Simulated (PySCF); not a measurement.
These compounds are isomers of formula C$_{4}$H$_{11}$N.

A. SMILES NC(C)(C)C
B. isobutylamine (CC(C)CN)
C. `CNC(C)C`

Spectrum 1. 1H NMR (300 MHz, computed): δ 1.07 (s, 9H), 0.25 (br s, 2H). 13C{1H} NMR (computed): δ 46.3 (C), 34.1 (CH3).

Spectrum 2. 1H NMR (300 MHz, computed): δ 2.41 (s, 3H), 2.36 (sept, J = 6.8 Hz, 1H), 0.97 (d, J = 6.8 Hz, 6H), -0.20 (br s, 1H). 13C{1H} NMR (computed): δ 51.8 (CH), 36.0 (CH3), 24.2 (CH3).

Spectrum 3. 1H NMR (300 MHz, computed): δ 2.38 (m, 2H), 1.12 (m, 1H), 0.99 (m, 6H), 0.14 (br s, 2H). 13C{1H} NMR (computed): δ 53.4 (CH2), 33.4 (CH), 21.8 (CH3).

PySCF 2.14.0 with density-fitted response routines calculation with B3LYP/pcJ-1 coupling constants (spin–dipole term left out of most H,H and C,H couplings), structure optimised with PBE0-D3(BJ)/def2-SVP and shielding tensors at PBE0/pcSseg-1 (GIAO); non-relativistic, no solvent model, fast rotation and ring inversion assumed for equivalent nuclei, one computed conformer.

Scale: 1H (σ = 31.27 ppm), 13C (σ = 184.41 ppm) vs TMS (reference shieldings calculated alike). Multiplet labels drop J under 1 Hz and among equivalent protons, and merge close values. Unscaled 3J(H,H) run several per cent high. Shifts are as computed. Against solution values, carbons near 30 ppm lie about +2 ppm off and those near 130 ppm about +5 ppm. Of 1211 compounds with measured shifts, 218 miss one by over three times the rms of a fit or turn the order of signals round; such compounds aren't used in these exercises. Across acyclic CH2–CH2 and CH–CH2 bonds, 3J(H,H) assumes equally populated rotamers. OH and NH positions are gas-phase values without hydrogen bonding to other molecules.

Problem. Match each spectrum to its structure.

Solution. 1–A, 2–C, 3–B.

- Spectrum 1 (A): 2 13C signals; δC 46.3 is a fully substituted sp3 carbon bonded to N; δC 34.1 is a methyl carbon.
- Spectrum 2 (C): 3 13C signals; δC 51.8 is an sp3 CH bonded to N; δC 36.0 is a methyl carbon bonded to N.
- Spectrum 3 (B): 3 13C signals; δC 53.4 is an sp3 CH2 bonded to N; δC 33.4 is an sp3 CH.

Wall-clock times with 16 atoms in the input: PBE0/pcSseg-1 NMR shielding (3 runs), 12 to 18 s each; B3LYP/pcJ-1 indirect spin-spin coupling (3 runs), 36 to 56 s each. They ran on one thread (processor not recorded). The times give a sense of scale, and aren't a controlled comparison.
